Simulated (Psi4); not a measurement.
# BH3O (BH2(OH)) at TPSS/6-311+G(d,p) (sweep point 7)

Aim: the vertical electron affinity of BH3O (BH2(OH)) at TPSS/6-311+G** (sweep point 7), from 2 runs. The job is set up through a Python script.

Program for the calculation: Psi4 1.11.

**1. The structure to begin with**

BH3O has 5 atoms, charge 0, and is taken as a singlet. SMILES: `[H]B([H])O`. Geometry: relaxed at GFN2-xTB.

Bond lengths: B1–O4 1.325 Å, B1–H2 1.172 Å, B1–H3 1.182 Å, O4–H5 0.958 Å. Angles: B1–O4–H5 117.9°, H2–B1–O4 115.8°, H3–B1–O4 122.8°, H2–B1–H3 121.4°.

**2. A single-point energy at TPSS/6-311+G(d,p) (sweep point 7)**

bh3o.py reads:

```python
import psi4

psi4.set_memory(1600000000)
psi4.set_num_threads(1)
psi4.set_output_file('output.dat', False)

molecule = psi4.geometry("""
B      0.51205909     0.57160436    -0.20503528
H      2.65232510     0.73706878    -0.74759455
H     -0.81808134     2.36472768    -0.15250090
O     -0.30126014    -1.73609139     0.32973831
H     -2.04506161    -1.93730943     0.77539242
units bohr
symmetry c1
""")

psi4.set_options({
    'puream': True,
    'scf_type': 'pk',
    'dft_radial_points': 99,
    'dft_spherical_points': 590,
})

energy_value = psi4.energy("tpss/6-311+G**", molecule=molecule)
print(f'tpss/6-311+G** energy: {energy_value:.10f} Eh')
```

On the command line:

```bash
$ python bh3o.py
```

output.dat:

```text
[...]
  Running in c1 symmetry.
[...]
  Nuclear repulsion =   30.808510956533365
[...]
  Multiplicity = 1
[...]
  Nalpha       = 8
  Nbeta        = 8
[...]
    Number of basis functions: 62
[...]
   @RKS iter   1:  -101.72803178789283   -3.35575e-01   1.22071e-02 DIIS/ADIIS
[...]
   @RKS iter   8:  -101.95358047097388   -5.54722e-09   3.58117e-07 DIIS
[...]
    Orbital Energies [Eh]
    ---------------------
    Doubly Occupied:
       1A    -18.914848     2A     -6.601454     3A     -0.984929
       4A     -0.544370     5A     -0.419113     6A     -0.366703
       7A     -0.340228     8A     -0.275888
[...]
  @RKS Final Energy:  -101.95358047097388
   => Energetics <=
    Nuclear Repulsion Energy =             30.8085109565333646
    One-Electron Energy =                -199.1490592524828571
    Two-Electron Energy =                  80.2198488949198207
    DFT Exchange-Correlation Energy =     -13.8328810699441913
    Empirical Dispersion Energy =           0.0000000000000000
    VV10 Nonlocal Energy =                  0.0000000000000000
    Total Energy =                       -101.9535804709738755
[...]
 Multipole Moments:
 ------------------------------------------------------------------------------------
     Multipole            Electronic (a.u.)      Nuclear  (a.u.)        Total (a.u.)
 ------------------------------------------------------------------------------------
 L = 1.  Multiply by 2.5417464519 to convert [e a0] to [Debye]
 Dipole X            :         -0.2677125           -0.3836744           -0.6513869
 Dipole Y            :         -0.9775856            0.9515604           -0.0260253
 Dipole Z            :          0.2127240           -0.0525035            0.1602206
 Magnitude           :                                                    0.6713068
[...]
```

Standard output:

```text
tpss/6-311+G** energy: -101.9535804710 Eh
```

Run time: 15 s. Hardware: 1 thread of Intel Xeon Platinum 8488C (Sapphire Rapids), shared host; peak memory 0.85 GiB.

**3. The doublet anion**

calc.py reads:

```python
import psi4

psi4.set_memory(1600000000)
psi4.set_num_threads(1)
psi4.set_output_file('psi4.out', False)

molecule = psi4.geometry("""
-1 2
B      0.51205909     0.57160436    -0.20503528
H      2.65232510     0.73706878    -0.74759455
H     -0.81808134     2.36472768    -0.15250090
O     -0.30126014    -1.73609139     0.32973831
H     -2.04506161    -1.93730943     0.77539242
units au
symmetry c1
""")

psi4.set_options({
    'reference': 'uks',
    'puream': True,
    'scf_type': 'pk',
    'dft_radial_points': 99,
    'dft_spherical_points': 590,
    'maxiter': 150,
})

e_tot = psi4.energy("tpss/6-311+G**")
print('E =', round(e_tot, 9))
for k, v in sorted(psi4.core.scalar_variables().items()):
    print(f'{k:45s} {v:18.10f}')
```

On the command line:

```bash
$ python calc.py
```

psi4.out:

```text
[...]
  Running in c1 symmetry.
[...]
  Nuclear repulsion =   30.808510956533365
[...]
  Multiplicity = 2
[...]
  Nalpha       = 9
  Nbeta        = 8
[...]
    Number of basis functions: 62
[...]
   @UKS iter   1:  -101.42073846863570   -2.82816e-02   1.55182e-02 DIIS/ADIIS
[...]
   @UKS iter  15:  -101.91461630196775   -9.45340e-09   6.94635e-07 DIIS
[...]
   @S^2 Observed:                7.503934947E-01
[...]
    Orbital Energies [Eh]
    ---------------------
    Alpha Occupied:
       1A    -18.721702     2A     -6.414876     3A     -0.794227
       4A     -0.356393     5A     -0.237627     6A     -0.187688
       7A     -0.154203     8A     -0.096826     9A      0.102775
    Alpha Virtual:
      10A      0.110117    11A      0.132572    12A      0.140213
      13A      0.170282    14A      0.250273    15A      0.277230
      16A      0.304768    17A      0.330739    18A      0.335672
      19A      0.349977    20A      0.384015    21A      0.399926
      22A      0.529798    23A      0.535154    24A      0.554648
      25A      0.617147    26A      0.690583    27A      0.740264
[...]
  @UKS Final Energy:  -101.91461630196775
   => Energetics <=
    Nuclear Repulsion Energy =             30.8085109565333646
    One-Electron Energy =                -202.0850074985658580
    Two-Electron Energy =                  83.3123747583096872
    DFT Exchange-Correlation Energy =     -13.9504945182449323
    Empirical Dispersion Energy =           0.0000000000000000
    VV10 Nonlocal Energy =                  0.0000000000000000
    Total Energy =                       -101.9146163019677545
[...]
 Multipole Moments:
 ------------------------------------------------------------------------------------
     Multipole            Electronic (a.u.)      Nuclear  (a.u.)        Total (a.u.)
 ------------------------------------------------------------------------------------
 L = 1.  Multiply by 2.5417464519 to convert [e a0] to [Debye]
 Dipole X            :          0.8752765           -0.3836744            0.4916020
 Dipole Y            :         -1.6511356            0.9515604           -0.6995752
 Dipole Z            :         -1.6533256           -0.0525035           -1.7058290
 Magnitude           :                                                    1.9081223
[...]
```

The script printed:

```text
E = -101.914616302
CURRENT ENERGY                                   -101.9146163020
CURRENT REFERENCE ENERGY                         -101.9146163020
DD SOLVATION ENERGY                                 0.0000000000
DFT FUNCTIONAL TOTAL ENERGY                      -101.9146163020
DFT TOTAL ENERGY                                 -101.9146163020
DFT VV10 ENERGY                                     0.0000000000
DFT XC ENERGY                                     -13.9504945182
GRID ELECTRONS ALPHA                                9.0000108900
GRID ELECTRONS BETA                                 7.9999999955
GRID ELECTRONS TOTAL                               17.0000108855
NUCLEAR REPULSION ENERGY                           30.8085109565
ONE-ELECTRON ENERGY                              -202.0850074986
PCM POLARIZATION ENERGY                             0.0000000000
PE ENERGY                                           0.0000000000
SCF ITERATION ENERGY                             -101.9146163020
SCF ITERATIONS                                     15.0000000000
SCF TOTAL ENERGY                                 -101.9146163020
TWO-ELECTRON ENERGY                                83.3123747583
XC GRID RADIAL POINTS                              99.0000000000
XC GRID SPHERICAL POINTS                          590.0000000000
XC GRID TOTAL POINTS                           283212.0000000000
```

Wall time 35 s (1 thread of Intel Xeon Platinum 8488C (Sapphire Rapids), shared host); peak memory 0.85 GiB.

**4. What came out**

Level: TPSS/6-311+G** (sweep point 7).

| quantity | value |
| --- | --- |
| singlet BH3O: total energy | -101.95358 Eh |
| singlet BH3O: dipole moment | 1.71 D |
| singlet BH3O: HOMO energy | -7.51 eV |
| singlet BH3O: LUMO energy | -1.15 eV |
| singlet BH3O: HOMO–LUMO gap | 6.35 eV |
| doublet anion: total energy | -101.91462 Eh |
| doublet anion: HOMO energy (highest over α and β) | 2.80 eV |
| doublet anion: LUMO energy (lowest over α and β) | 3.00 eV |
| doublet anion: ⟨S²⟩ | 0.750 |
| vertical electron affinity (to the doublet anion) | -1.060 eV |

In words: The anion lies 1.06 eV (102 kJ/mol) above the neutral: the electron isn't bound at this level, and such a value depends on the basis. The HOMO (doublet anion) lies at positive energy, 2.80 eV, as semi-local functionals often give for anions; only total energies tell whether the electron is bound.
